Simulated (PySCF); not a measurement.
Static response to an electric field

Species: C₄H₅N.
Cartesian coordinates in Å at the GFN2-xTB level; atoms count from 1:
```xyz
10
C4H5N angstrom
N      2.687   -0.694   -0.170
C      1.617   -0.464    0.166
C      0.288   -0.177    0.573
C     -0.460    0.930   -0.130
C     -0.843   -0.489   -0.378
H      0.120   -0.316    1.635
H      0.057    1.466   -0.911
H     -1.110    1.547    0.471
H     -0.588   -0.931   -1.329
H     -1.760   -0.865    0.050
```

Level: B3LYP/def2-SVPD (PySCF), static field, nuclei fixed, core orbitals frozen in the response. The polarisability tensor in these axes (au):

```
x   61.37 -4.80 -0.69
y   -4.80 44.32  0.51
z   -0.69  0.51 41.27
```

Q: Give the principal values, the mean and the anisotropy Δα = √{½[(α1 − α2)² + (α2 − α3)² + (α1 − α3)²]}.

A: Principal values 41.18, 43.12 and 62.66 au; mean 48.98 au = 7.26 Å³ = 8.08 × 10⁻⁴⁰ C²·m²/J; Δα = 20.58 au (42 % of the mean).

Q: What is the dipole moment, and where does it point?

A: (-4.16, 0.98, 0.80) D, 4.35 D in size, pointing from the negative to the positive side. Measured along this direction, the outermost atoms are N1 at the negative end and H8 and H10 at the positive end.

Q: In a dilute gas of rigid molecules at 298 K, how does the orientational term μ²/3kT compare with the electronic polarisability?

A: In Gaussian units μ²/3kT = 153.47 Å³ against 7.26 Å³, a ratio of 21.14; the Debye molar polarisation (4π/3)N_A(α + μ²/3kT) is 405.4 cm³/mol, leaving out the vibrational part.

Q: Find the Langevin capture rate constant for NO+ (29.998 u) meeting this molecule (67.042 u), k = 2.342 × 10⁻⁹ cm³/s × √(α in Å³ / reduced mass in u).

A: The reduced mass is 20.72 u, so k = 1.39 × 10⁻⁹ cm³/s. The formula leaves out the permanent dipole, which adds to the capture rate.

Q: What depolarisation ratio follows for Rayleigh scattering of linearly polarised light, taking the static tensor?

A: ρ = 3Δα²/(45ᾱ² + 4Δα²) = 1270.2/(107978 + 1693.6) = 0.0116.

Q: Give the principal axes and the span of the nuclei along them.

A: Largest value along (0.97, -0.25, -0.04), where the nuclei span 4.26 Å; middle along (0.26, 0.95, 0.17), 2.53 Å; least along (-0.01, -0.17, 0.99), 2.81 Å. The strongest response lies along the longest span, while the other two are in reverse order.

Q: What are the principal values of the traceless quadrupole moment, Θ = ½Σq(3rr − r²1), about the centre of nuclear charge?

A: -9.51, 3.81, 5.70 D·Å. The values depend on the origin, since the dipole doesn't vanish. The electronic extent ⟨r²⟩ about the same centre is 402 bohr², a root-mean-square distance of 1.77 Å for the 36 electrons.

Geometry: GFN2-xTB; no solvent, vibrations or thermal averaging.

The run behind these numbers computed excited states as well. Hardware: one thread of an Arm Neoverse V2 (shared host). Cost: 8.5 s.
